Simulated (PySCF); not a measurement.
# One shape, several levels: C4H9NO (isobutyramide)

Wanted: a comparison of 3 runs (HF/3-21G, PBE0/def2-SVP, MP2/def2-SVPD) of C4H9NO (isobutyramide). Input form: a Python script.

Program for the calculation: PySCF 2.14.0.

**1. The structure to begin with**

C4H9NO: 15 atoms, total charge 0, spin state singlet. SMILES: `CC(C)C(N)=O`. The shape is that of a GFN2-xTB optimisation. This is one conformer, not always the lowest.

Bond lengths: C1–C2 1.529 Å, C2–C3 1.528 Å, C2–C4 1.525 Å, C4–N5 1.355 Å, C4–O6 1.209 Å, C1–H7 1.088 Å, C1–H8 1.088 Å, C1–H9 1.087 Å, C2–H10 1.095 Å, C3–H11 1.087 Å, C3–H12 1.088 Å, C3–H13 1.087 Å, N5–H14 1.007 Å, N5–H15 1.004 Å. Some angles: C1–C2–C3 110.8°, C1–C2–C4 108.5°, C3–C2–C4 108.6°, C2–C4–N5 114.9°, C2–C4–O6 123.2°, N5–C4–O6 121.9°, C1–C2–H10 109.5°, C3–C2–H10 109.5°, C4–C2–H10 109.9°, C2–C1–H7 110.7°.

**2. Energy and gradient at HF/3-21G (run 1)**

calc.py reads:

```python
import pyscf.grad
from pyscf import gto, scf

mol = gto.M(
    atom='''
C     -1.674354    -2.569763    -0.022355
C      0.310010    -0.513571    -0.446145
C     -0.151235     0.860638    -2.944515
C      0.118750     1.398322     1.702246
N      2.238853     1.648144     3.116007
O     -1.769653     2.611507     2.133520
H     -1.302702    -3.590215     1.723563
H     -1.665567    -3.907689    -1.582532
H     -3.535130    -1.710070     0.109453
H      2.195068    -1.366366    -0.464003
H     -0.158983    -0.474718    -4.506392
H      1.312396     2.264478    -3.283796
H     -1.967507     1.817387    -2.875162
H      2.233978     2.880056     4.565163
H      3.816094     0.651861     2.774949
''',
    max_memory=1860,
    basis='3-21g',
    unit='bohr',
    verbose=4,
)

mf = scf.RHF(mol)
mf.conv_tol = 1e-10
mf.kernel()
if not mf.converged:
    mf = mf.newton().run(mf.mo_coeff, mf.mo_occ)

e_final = mf.e_tot
print(f'total energy: {e_final:.8f} hartree')
grad = mf.Gradients().kernel()
dip = mf.dip_moment()
pop, q = mf.mulliken_pop()
```

Command:

```console
$ OMP_NUM_THREADS=1 python calc.py
```

What it wrote:

```text
PySCF version 2.14.0

[... 71 lines left out ...]
converged SCF energy = -284.457594652528
total energy: -284.45759465 hartree
[... 11 lines left out ...]
Dipole moment(X, Y, Z, Debye):  3.35330, -1.73994, -0.27370
[... 88 lines left out ...]
charge of   14H =      0.34974
```

Run time: 8.1 s. Hardware: 1 thread of Intel Xeon at 2.50GHz (Skylake/Cascade Lake), shared host; peak memory 0.14 GiB.

**3. Energy and forces at PBE0/def2-SVP (run 2)**

run.py reads:

```python
# isobutyramide
from pyscf import gto, dft

mol = gto.M(
    atom=[
    ('C', (-0.886030, -1.359860, -0.011830)),
    ('C', (0.164050, -0.271770, -0.236090)),
    ('C', (-0.080030, 0.455430, -1.558170)),
    ('C', (0.062840, 0.739960, 0.900790)),
    ('N', (1.184750, 0.872160, 1.648920)),
    ('O', (-0.936460, 1.381950, 1.129010)),
    ('H', (-0.689360, -1.899860, 0.912070)),
    ('H', (-0.881380, -2.067860, -0.837440)),
    ('H', (-1.870710, -0.904930, 0.057920)),
    ('H', (1.161580, -0.723050, -0.245540)),
    ('H', (-0.084130, -0.251210, -2.384680)),
    ('H', (0.694490, 1.198310, -1.737710)),
    ('H', (-1.041160, 0.961720, -1.521470)),
    ('H', (1.182170, 1.524060, 2.415780)),
    ('H', (2.019390, 0.344950, 1.468440)),
],
    max_memory=1860,
    verbose=4,
    spin=0,
    charge=0,
    basis='def2-svp',
)

mf = dft.RKS(mol)
mf.xc = 'pbe0'
mf.conv_tol = 1e-10
mf.grids.level = 5
mf.kernel()
if not mf.converged:
    mf = mf.newton().run(mf.mo_coeff, mf.mo_occ)

etot = mf.e_tot
print('Final energy', etot)
grad = mf.nuc_grad_method().kernel()
mf.analyze()
```

Command:

```console
$ OMP_NUM_THREADS=1 python run.py
```

What it wrote:

```text
PySCF version 2.14.0

[... 107 lines left out ...]
MO #1   energy= -19.1642289090316  occ= 2
[... 15 lines left out ...]
MO #17  energy= -0.427006436822162 occ= 2
[... 15 lines left out ...]
MO #33  energy= 0.175016924842077  occ= 0
[... 15 lines left out ...]
MO #49  energy= 0.63536266988065   occ= 0
[... 15 lines left out ...]
MO #65  energy= 0.977061669765986  occ= 0
[... 15 lines left out ...]
MO #81  energy= 1.62253744572698   occ= 0
[... 15 lines left out ...]
MO #97  energy= 1.99089188654687   occ= 0
[... 15 lines left out ...]
MO #113 energy= 2.65447632382538   occ= 0
[... 15 lines left out ...]
MO #129 energy= 3.7254195431862    occ= 0
[... 147 lines left out ...]
Dipole moment(X, Y, Z, Debye):  3.29656, -1.45282,  0.03359
```

It took 2.1 min on 1 thread of Intel Xeon at 2.50GHz (Skylake/Cascade Lake), shared host; peak memory 1.4 GiB.

**4. Energy and gradient at MP2/def2-SVPD (run 3)**

Changes to run.py since step 3:

```diff
@@ -1,3 +1,2 @@
-# isobutyramide
-from pyscf import gto, dft
+from pyscf import gto, scf, mp
 
@@ -21,13 +20,9 @@
 ],
+    basis='def2-svpd',
+    verbose=4,
     max_memory=1860,
-    verbose=4,
-    spin=0,
-    charge=0,
-    basis='def2-svp',
 )
 
-mf = dft.RKS(mol)
-mf.xc = 'pbe0'
+mf = scf.RHF(mol)
 mf.conv_tol = 1e-10
-mf.grids.level = 5
 mf.kernel()
@@ -36,5 +31,6 @@
 
-etot = mf.e_tot
-print('Final energy', etot)
-grad = mf.nuc_grad_method().kernel()
+pt = mp.MP2(mf, frozen=6).run()
+e_tot = pt.e_tot
+print(f'total energy: {e_tot:.8f} hartree')
+grad = pt.nuc_grad_method().kernel()
 mf.analyze()
```

Command:

```console
$ OMP_NUM_THREADS=1 python run.py
```

What it wrote:

```text
PySCF version 2.14.0

[... 102 lines left out ...]
MO #3   energy= -11.3516564685259  occ= 2
[... 23 lines left out ...]
MO #27  energy= 0.128082756489371  occ= 0
[... 23 lines left out ...]
MO #51  energy= 0.40408164681453   occ= 0
[... 23 lines left out ...]
MO #75  energy= 0.587992746123166  occ= 0
[... 23 lines left out ...]
MO #99  energy= 0.881228781373099  occ= 0
[... 23 lines left out ...]
MO #123 energy= 1.42760067799517   occ= 0
[... 23 lines left out ...]
MO #147 energy= 2.15401961423188   occ= 0
[... 23 lines left out ...]
MO #171 energy= 2.82222077471737   occ= 0
[... 23 lines left out ...]
MO #195 energy= 4.28150726987269   occ= 0
[... 213 lines left out ...]
Dipole moment(X, Y, Z, Debye):  3.54971, -1.86000, -0.31283
```

Wall time 7.3 min (1 thread of Intel Xeon at 2.50GHz (Skylake/Cascade Lake), shared host); peak memory 2.8 GiB.

**5. All runs side by side**

| run | level | integration grid | frozen core orbitals | energy (Eh) | dipole moment (D) of the reference | HOMO energy (eV) | LUMO energy (eV) | wall time |
| --- | --- | --- | --- | --- | --- | --- | --- | --- |
| 1 | HF/3-21G | – | – | -284.457595 | 3.79 | -10.70 | 5.90 | 8.1 s |
| 2 | PBE0/def2-SVP | 5 | – | -287.302142 | 3.60 | -7.03 | 1.20 | 2.1 min |
| 3 | MP2/def2-SVPD | – | 6 | -286.809676 | 4.02 | -11.33 | 2.56 | 7.3 min |

**6. Results**

| quantity | value |
| --- | --- |
| run 3: total energy | -286.80968 Eh |
| run 3: dipole moment (Hartree–Fock density) | 4.02 D |
| run 3: HOMO energy (Hartree–Fock orbitals) | -11.33 eV |
| run 3: LUMO energy (Hartree–Fock orbitals) | 2.56 eV |
| run 3: HOMO–LUMO gap (Hartree–Fock orbitals) | 13.89 eV |
| run 3: correlation energy (6 core orbitals frozen) | -954.1 mEh |
| run 3: largest force on an atom | 1.542 eV/Å |

All runs together took 9.6 min, the longest 7.3 min.
